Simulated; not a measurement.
## Nudged elastic band run: BClFH₃

Input:

```yaml
crystal:
  periodic: [false, false, false]
  atoms:
    - { symbol: B, position_ang: [0.004607, 0.003832, 0.129478] }
    - { symbol: Cl, position_ang: [-0.006791, 0.470659, 1.9041] }
    - { symbol: H, position_ang: [1.065864, 0.151633, -0.431086] }
    - { symbol: H, position_ang: [-1.066156, 0.083404, -0.426817] }
    - { symbol: F, position_ang: [0.063916, -1.828268, 0.483156] }
    - { symbol: H, position_ang: [0.05886, -1.610461, 1.421866] }
basis:
  gaussian: { orbitals: def2-SVP }
hamiltonian:
  xc: pbe
neb:
  order_check: false
  images: 5
  f_tol: 0.05
  max_iterations: 60
  final_atoms:
    - { symbol: B, position_ang: [0.01550257, -0.35653071, -0.40594022] }
    - { symbol: Cl, position_ang: [0.00594618, 0.11564734, 2.42155454] }
    - { symbol: H, position_ang: [1.07487717, 0.22102878, -0.56480425] }
    - { symbol: H, position_ang: [-1.07999185, 0.15088472, -0.55872871] }
    - { symbol: F, position_ang: [0.05914585, -1.67822018, -0.19103033] }
    - { symbol: H, position_ang: [0.04482008, -1.18201095, 2.37964597] }
  initial_path:
    images:
      - { positions_ang: [[0.004607, 0.003832, 0.129478], [-0.006791, 0.470659, 1.9041], [1.065864, 0.151633, -0.431086], [-1.066156, 0.083404, -0.426817], [0.063916, -1.828268, 0.483156], [0.05886, -1.610461, 1.421866]] }
      - { positions_ang: [[0.002266, 0.00422615, 0.08784765], [-0.00539876, 0.30805138, 2.00755856], [1.05328343, 0.10660959, -0.48413555], [-1.05505317, 0.05740543, -0.4813885], [0.06712785, -1.7306938, 0.48875685], [0.05807464, -1.47479974, 1.46205799]] }
      - { positions_ang: [[-7.499e-05, 0.0046203, 0.04621731], [-0.00400652, 0.14544376, 2.11101711], [1.04070286, 0.06158618, -0.53718509], [-1.04395033, 0.03140685, -0.53596], [0.0703397, -1.63311961, 0.4943577], [0.05728928, -1.33913848, 1.50224998]] }
      - { positions_ang: [[-0.00241599, 0.00501444, 0.00458696], [-0.00261427, -0.01716386, 2.21447567], [1.02812229, 0.01656277, -0.59023464], [-1.0328475, 0.00540828, -0.59053151], [0.07355155, -1.53554541, 0.49995855], [0.05650393, -1.20347722, 1.54244196]] }
      - { positions_ang: [[0.00355686, -0.11550061, -0.13225543], [0.00023921, 0.02710654, 2.28350196], [1.04370725, 0.08471811, -0.58175784], [-1.04856228, 0.05390043, -0.57993057], [0.06874965, -1.58310367, 0.26962892], [0.05260931, -1.1963218, 1.82150997]] }
      - { positions_ang: [[0.00952971, -0.23601566, -0.26909783], [0.0030927, 0.07137694, 2.35252825], [1.05929221, 0.15287344, -0.57328104], [-1.06427707, 0.10239258, -0.56932964], [0.06394775, -1.63066192, 0.0392993], [0.0487147, -1.18916638, 2.10057797]] }
      - { positions_ang: [[0.01550257, -0.35653071, -0.40594022], [0.00594618, 0.11564734, 2.42155454], [1.07487717, 0.22102878, -0.56480425], [-1.07999185, 0.15088472, -0.55872871], [0.05914585, -1.67822018, -0.19103033], [0.04482008, -1.18201095, 2.37964597]] }
```

Run as:

```bash
$ dft run input.yaml --threads 1 --pin off --max-ram 2048MiB --backend cpu --events-out ev --progress --plain --runs-dir out
```

Output, in part (warnings, iteration lines, the closing report on the highest movable image, with atoms numbered from 0):

```
NEB end point (image 0): max|allowed force component| = 2.642e-3 eV/Å (the criterion of neb.relax_end_points is 1.000e-2)
NEB end point (image 6): max|allowed force component| = 1.934e-2 eV/Å (the criterion of neb.relax_end_points is 1.000e-2)
NEB iter   1: max|band force component| = 4.452e0 eV/Å  barrier→ = 1.4818 eV  barrier← = 1.9245 eV  Δτ_max = 0.1963 Å  (168 SCF iters)
NEB iter   2: max|band force component| = 2.014e0 eV/Å  barrier→ = 0.3709 eV  barrier← = 0.8137 eV  Δτ_max = 0.1990 Å  (147 SCF iters)
NEB iter   3: max|band force component| = 1.566e0 eV/Å  barrier→ = 0.2606 eV  barrier← = 0.7034 eV  Δτ_max = 0.1017 Å  (149 SCF iters)
NEB iter   4: max|band force component| = 1.345e0 eV/Å  barrier→ = 0.2406 eV  barrier← = 0.6834 eV  Δτ_max = 0.1012 Å  (143 SCF iters)
NEB iter   5: max|band force component| = 7.247e-1 eV/Å  barrier→ = 0.1801 eV  barrier← = 0.6228 eV  Δτ_max = 0.0773 Å  (131 SCF iters)
NEB iter   6: max|band force component| = 4.825e-1 eV/Å  barrier→ = 0.1485 eV  barrier← = 0.5912 eV  CI = image 2  Δτ_max = 0.0512 Å  (133 SCF iters)
NEB iter   7: max|band force component| = 1.347e-1 eV/Å  barrier→ = 0.1542 eV  barrier← = 0.5969 eV  CI = image 2  Δτ_max = 0.0195 Å  (133 SCF iters)
NEB iter   8: max|band force component| = 5.552e-2 eV/Å  barrier→ = 0.1550 eV  barrier← = 0.5977 eV  CI = image 2  Δτ_max = 0.0047 Å  (129 SCF iters)
NEB iter   9: max|band force component| = 3.118e-2 eV/Å  barrier→ = 0.1547 eV  barrier← = 0.5975 eV  CI = image 2  Δτ_max = 0.0000 Å  (224 SCF iters)
Total energy: -15949.26394769 eV, -586.1246392782 hartree
Atom 0 at     0.011553    -0.211676     0.028663 Å, force    -0.003457    -0.006846    -0.010490 eV/Å
Atom 1 at     0.002526     0.218803     2.009874 Å, force    -0.000180    -0.001991     0.001390 eV/Å
Atom 2 at     1.070289     0.146891    -0.431764 Å, force    -0.003450     0.001802    -0.006410 eV/Å
Atom 3 at    -1.069638     0.079373    -0.427293 Å, force     0.004585     0.005354    -0.006041 eV/Å
Atom 4 at     0.058893    -1.719641     0.400030 Å, force     0.002099     0.019878     0.001984 eV/Å
Atom 5 at     0.046676    -1.242951     1.501188 Å, force     0.000402    -0.018197     0.019568 eV/Å
Dipole moment:     0.003955    -0.111528     0.170314 e Å
```

The forces met the threshold. A vibrational analysis at the climbing image gives one clearly imaginary mode, 642i cm⁻¹: a first-order saddle point. The orbitals stay closed-shell, which can raise the energy where a bond breaks towards radicals; this wasn't checked here.

Final band (atoms are numbered from 1 in the order of the input):

```
image  path coordinate (Å)  energy (kcal/mol)  B1–Cl2 (Å)  F5–H6 (Å)  B1–F5 (Å)
    0                 0.00                0.0        1.84       0.96       1.87
    1                 0.28                1.2        1.90       1.02       1.70
    2                 0.55                3.6        2.03       1.20       1.55
    3                 0.88               -1.9        2.25       1.55       1.42
    4                 1.21               -7.8        2.53       1.90       1.36
    5                 1.54               -9.9        2.76       2.24       1.35
    6                 1.87              -10.2        2.87       2.62       1.34
```

The run took 56 s on 1 thread of Arm Neoverse V1, on a shared host, peak memory 0.1 GiB.
